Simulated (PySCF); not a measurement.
The scaffold NC-X carries different groups X. Isolated molecules, 0 K electronic values unless said otherwise. One relaxed conformer stands for each flexible species; it need not be the lowest. Strings in code marks are SMILES.

Delta-SCF ions had no search for a lower state. Excitations are Tamm–Dancoff values on a coarser integration grid. The basis has no diffuse functions, so Rydberg states are missing or too high.

A: X = methylthio (`CSC#N`)
B: X = vinyl (`C=CC#N`)
C: X = AlH2 (`N#[C][AlH2]`)
D: X = H (`C#N`)
E: X = cyclopropyl
F: X = selanyl

**Question.** Rank these by LUMO (lowest first), as PBE-D3(BJ)/def2-TZVP // B3LYP-D3(BJ)/def2-TZVP in PySCF gives it.

**Answer.** C (-3.35 eV), B (-2.69 eV), F (-2.17 eV), A (-1.88 eV), D (-0.86 eV), E (-0.51 eV)
